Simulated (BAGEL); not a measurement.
**ROHF/def2-SVP (density fitting with qzvpp-jkfit) run of [C4H2N2]+ (SMILES [H]/N=C(\[C]=[CH+])C#N)**

What is the vertical doublet–quartet gap of [C4H2N2]+ at ROHF/def2-SVP (density fitting with qzvpp-jkfit)? 

Program for the calculation: BAGEL 1.2.2.

3 further runs of the same task are left out: 3 that didn't finish. Runs told in other sessions of the task aren't counted.

### Step 1. Starting point

The species is [C4H2N2]+ (8 atoms), meant as a doublet with charge +1. SMILES: `[H]/N=C(\[C]=[CH+])C#N`. Geometry: relaxed at GFN2-xTB. This is one conformer, not always the lowest.

Bond lengths: C1–C2 1.205 Å, C2–C3 1.418 Å, C3–N4 1.229 Å, C3–C5 1.463 Å, C5–N6 1.134 Å, C1–H7 1.060 Å, N4–H8 1.008 Å. Angles: C1–C2–C3 178.2°, C2–C3–N4 134.6°, C2–C3–C5 106.9°, N4–C3–C5 118.5°, C3–C5–N6 179.6°, C2–C1–H7 175.0°, C3–N4–H8 139.8°.

### Step 2. The energy at ROHF/def2-SVP (density fitting with qzvpp-jkfit)

hf.json

```json
{ "bagel": [

{
  "title": "molecule",
  "basis": "svp",
  "df_basis": "qzvpp-jkfit",
  "angstrom": true,
  "geometry": [
    { "atom": "C", "xyz": [    2.028350,    0.016850,    0.152710 ] },
    { "atom": "C", "xyz": [    0.830760,   -0.092400,    0.075410 ] },
    { "atom": "C", "xyz": [   -0.581240,   -0.176880,   -0.021780 ] },
    { "atom": "N", "xyz": [   -1.397240,   -1.094540,    0.032930 ] },
    { "atom": "C", "xyz": [   -1.075270,    1.183990,   -0.233820 ] },
    { "atom": "N", "xyz": [   -1.465870,    2.236260,   -0.397490 ] },
    { "atom": "H", "xyz": [    3.085590,    0.021020,    0.233590 ] },
    { "atom": "H", "xyz": [   -1.425090,   -2.094300,    0.158440 ] }
  ]
},
{ "title": "rohf", "charge": 1, "nopen": 1 },
{ "title": "print", "file": "orbitals.molden", "orbitals": true }

]}
```

The run is started by

```console
BAGEL_NUM_THREADS=1 BAGEL hf.json > hf.out
```

Output:

```text
* using 1 threads per process

  ===============================================================
  ===============================================================

  *** Geometry ***

  { "atom" : "C", "xyz" : [      3.833026,      0.031842,      0.288580 ] },
  { "atom" : "C", "xyz" : [      1.569909,     -0.174611,      0.142504 ] },
  { "atom" : "C", "xyz" : [     -1.098384,     -0.334255,     -0.041158 ] },
  { "atom" : "N", "xyz" : [     -2.640401,     -2.068381,      0.062229 ] },
  { "atom" : "C", "xyz" : [     -2.031966,      2.237417,     -0.441856 ] },
  { "atom" : "N", "xyz" : [     -2.770093,      4.225919,     -0.751147 ] },
  { "atom" : "H", "xyz" : [      5.830920,      0.039722,      0.441421 ] },
  { "atom" : "H", "xyz" : [     -2.693030,     -3.957653,      0.299408 ] },

  Number of auxiliary basis functions:      490

  Since a DF basis is specified, we compute 2- and 3-index integrals:
    o Being stored without compression. Storage requirement is 0.035 GB

  Number of basis functions:       94
  Number of electrons      :       40

    * METHOD: MOLECULE                             0.58

  *** Open-shell HF ***

  === Nuclear Repulsion ===
   170.7723479083

      * DIIS with orbital gradients will be used.

  === ROHF iteration (svp) ===
      0       -260.60457420          0.03639282           0.39
      1       -260.69618743          0.03366200           0.29
      2       -260.70760673          0.03386935           0.29
      3       -260.85504128          0.00275524           0.30
      4       -260.85872879          0.00130986           0.31
      5       -260.85955581          0.00051278           0.29
      6       -260.85974239          0.00025708           0.30
      7       -260.85980513          0.00012769           0.29
      8       -260.85982175          0.00004666           0.30
      9       -260.85982954          0.00002194           0.29
     10       -260.85983074          0.00001029           0.29
     11       -260.85983142          0.00000464           0.31
     12       -260.85983125          0.00000297           0.28
     13       -260.85983127          0.00000131           0.28
     14       -260.85983122          0.00000062           0.28
     15       -260.85983122          0.00000033           0.29
     16       -260.85983122          0.00000018           0.28
     17       -260.85983122          0.00000014           0.28
     18       -260.85983122          0.00000011           0.28
     19       -260.85983122          0.00000009           0.28
     20       -260.85983122          0.00000007           0.29
     21       -260.85983122          0.00000005           0.28
     22       -260.85983122          0.00000003           0.29
     23       -260.85983122          0.00000002           0.30
     24       -260.85983122          0.00000001           0.29
     25       -260.85983122          0.00000001           0.28
    * SCF iteration converged.

    * S^2 (ROHF) is 0.7500

    * Permanent dipole moment:
           (   -0.611907,     2.460576,    -0.360926) a.u.

    * METHOD: ROHF                                 8.01

    * METHOD: PRINT                                0.05

  ===============================================================
```

Wall time 9.3 s (1 thread of AMD EPYC, shared host); peak memory 0.13 GiB.

### Step 3. The quartet, same level

hf.json

```json
{ "bagel" : [

{
  "title" : "molecule",
  "basis" : "svp",
  "df_basis" : "qzvpp-jkfit",
  "angstrom" : true,
  "geometry" : [
    { "atom" : "C", "xyz" : [       2.028350,       0.016850,       0.152710 ] },
    { "atom" : "C", "xyz" : [       0.830760,      -0.092400,       0.075410 ] },
    { "atom" : "C", "xyz" : [      -0.581240,      -0.176880,      -0.021780 ] },
    { "atom" : "N", "xyz" : [      -1.397240,      -1.094540,       0.032930 ] },
    { "atom" : "C", "xyz" : [      -1.075270,       1.183990,      -0.233820 ] },
    { "atom" : "N", "xyz" : [      -1.465870,       2.236260,      -0.397490 ] },
    { "atom" : "H", "xyz" : [       3.085590,       0.021020,       0.233590 ] },
    { "atom" : "H", "xyz" : [      -1.425090,      -2.094300,       0.158440 ] }
  ]
},

{ "title" : "rohf", "charge" : 1, "nopen" : 3 },

{ "title" : "print", "file" : "orbitals.molden", "orbitals" : true }

]}
```

The run is started by

```console
BAGEL_NUM_THREADS=1 BAGEL hf.json > hf.out
```

Output:

```text
* using 1 threads per process

  ===============================================================
  ===============================================================

  *** Geometry ***

  { "atom" : "C", "xyz" : [      3.833026,      0.031842,      0.288580 ] },
  { "atom" : "C", "xyz" : [      1.569909,     -0.174611,      0.142504 ] },
  { "atom" : "C", "xyz" : [     -1.098384,     -0.334255,     -0.041158 ] },
  { "atom" : "N", "xyz" : [     -2.640401,     -2.068381,      0.062229 ] },
  { "atom" : "C", "xyz" : [     -2.031966,      2.237417,     -0.441856 ] },
  { "atom" : "N", "xyz" : [     -2.770093,      4.225919,     -0.751147 ] },
  { "atom" : "H", "xyz" : [      5.830920,      0.039722,      0.441421 ] },
  { "atom" : "H", "xyz" : [     -2.693030,     -3.957653,      0.299408 ] },

  Number of auxiliary basis functions:      490

  Since a DF basis is specified, we compute 2- and 3-index integrals:
    o Being stored without compression. Storage requirement is 0.035 GB

  Number of basis functions:       94
  Number of electrons      :       40

    * METHOD: MOLECULE                             0.61

  *** Open-shell HF ***

  === Nuclear Repulsion ===
   170.7723479083

      * DIIS with orbital gradients will be used.

  === ROHF iteration (svp) ===
      0       -260.48588349          0.03254543           0.37
      1       -260.59117772          0.02949474           0.35
      2       -260.62152659          0.02844058           0.35
      3       -260.73888249          0.00287140           0.39
      4       -260.74331494          0.00129583           0.34
      5       -260.74445823          0.00048647           0.36
      6       -260.74470515          0.00019149           0.36
      7       -260.74479087          0.00010153           0.36
      8       -260.74480518          0.00005624           0.36
      9       -260.74481614          0.00002892           0.37
[... 28 lines of this table left out ...]
     38       -260.74482972          0.00000001           0.31
     39       -260.74482972          0.00000001           0.32
     40       -260.74482972          0.00000001           0.32
     41       -260.74482972          0.00000001           0.32
    * SCF iteration converged.

    * S^2 (ROHF) is 3.7500

    * Permanent dipole moment:
           (   -2.177761,     2.497697,    -0.485523) a.u.

    * METHOD: ROHF                                14.24

    * METHOD: PRINT                                0.05

  ===============================================================
```

It took 16 s on 1 thread of AMD EPYC, shared host; peak memory 0.13 GiB.

### Step 4. Outcome

At ROHF/def2-SVP (density fitting with qzvpp-jkfit):

| quantity | value |
| --- | --- |
| doublet: total energy | -260.85983 Eh |
| doublet: ⟨S²⟩ | 0.750 |
| quartet: total energy | -260.74483 Eh |
| quartet: ⟨S²⟩ | 3.750 |
| vertical energy of the quartet above the doublet | 3.129 eV |

What this shows: At this shape the quartet lies 3.13 eV (72 kcal/mol) above the doublet.
